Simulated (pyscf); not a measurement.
1,1-elimination: H₃C–GaH–CH₃ -> H₃C–CH₃ + GaH [singlet]

Gas phase, singlet surface, charge 0. Bonds broken: C1–Ga2, Ga2–C3. Bonds formed: C1–C3. Single points on ωB97X-D3(BJ)/def2-SVP structures (PySCF, gas phase). MP2 and CC: frozen core, UHF for open shells. ΔMP2 is the change of the MP2 total energy from the triple- to the quadruple-zeta basis.

Transition state (Å):

```xyz
10

C      0.6732    -0.0382    -0.2098
Ga    -1.1114    -0.6544    -1.3065
C     -1.2242    -0.2482     1.0051
H      0.7087     1.0567    -0.1880
H      1.2996    -0.3954    -1.0409
H      1.0529    -0.4775     0.7182
H     -1.9758    -1.8596    -0.6962
H     -0.6773     0.5091     1.5739
H     -2.1443     0.2013     0.5744
H     -1.4374    -1.1492     1.5911
```

One imaginary mode, 668i cm⁻¹; descent along it reached the two sides named, in the forms told below.

```json
[
 {"bond": "C1–Ga2", "change": "breaks", "reactant side (Å)": "1.970", "saddle": "2.183", "product side": "3.2"},
 {"bond": "Ga2–C3", "change": "breaks", "reactant side (Å)": "1.971", "saddle": "2.350", "product side": "3.2"},
 {"bond": "C1–C3", "change": "forms", "reactant side (Å)": "3.4", "saddle": "2.263", "product side": "1.526"}
]
```

Electronic energies relative to the reactant's lowest minimum found (kcal/mol):

```
level                             barrier  reaction energy  reverse barrier
--------------------------------  -------  ---------------  ---------------
ωB97X-D3(BJ)/def2-TZVP              102.9            +25.8             77.2
PBE/def2-TZVP                        83.6            +19.9             63.7
r²SCAN/def2-TZVP                     90.1            +25.3             64.8
B3LYP-D3(BJ)/def2-TZVP               89.5            +17.0             72.5
PBE0-D3(BJ)/def2-TZVP                93.6            +22.6             71.0
M06-2X/def2-TZVP                     97.3            +22.0             75.4
ωB97M-D3(BJ)/def2-TZVP               97.2            +19.0             78.1
HF/def2-TZVP                        117.5            +12.8            104.7
MP2/def2-QZVPP                       97.8            +28.7             69.0
CCSD/def2-TZVPP                      99.9            +22.6             77.3
CCSD(T)/def2-TZVPP                   93.7            +24.1             69.6
CCSD(T)/def2-TZVPP + ΔMP2(QZVPP)     92.7            +23.8             68.9
```

With CCSD(T)/def2-TZVPP + ΔMP2(QZVPP) energies and thermal terms (ideal gas, 1 atm, RRHO with modes under 100 cm⁻¹ raised to 100, one conformer, R ln 2 for chiral ones without a mode under 150 cm⁻¹, the floppy reactant's twofold symmetry number left out), in kcal/mol:

```
T (K)   ΔH‡   ΔG‡     ΔH     ΔG
-----  ----  ----  -----  -----
298    92.0  92.7  +24.5  +17.1
600    91.5  93.7  +23.2  +10.1
900    91.0  94.9  +22.0   +3.8
1200   90.4  96.3  +20.9   -2.1
```

On the product side the descent ends in a complex, 4.0 kcal/mol under the separated species and 81.2 kcal/mol under the saddle at ωB97X-D3(BJ)/def2-TZVP. The same reactants have a lower exit, to CH₃• + [H₃C–GaH]• (no saddle counted: cutting one bond costs +79.0 kcal/mol at ωB97M-D3(BJ)/def2-TZVP, against +97.2 kcal/mol here). One saddle was located; it need not be the lowest between these sides. The saddle's closed-shell reference is unstable to symmetry breaking, while those of the reactant and products are stable. The saddle was located and computed spin-restricted all the same, so the barriers in both directions are uncertain and may be too high; the reaction energies aren't touched by this. The CCSD(T) − MP2 part came from the unnamed code, without density fitting, on the same reference. The frozen core leaves the outer d or s,p core shells of the metals and heavy elements correlated in the MP2 and CC values, and def2-TZVPP describes them poorly, which can shift differences by a few kcal/mol. Elements up to Kr have no core potential and no relativistic terms here.
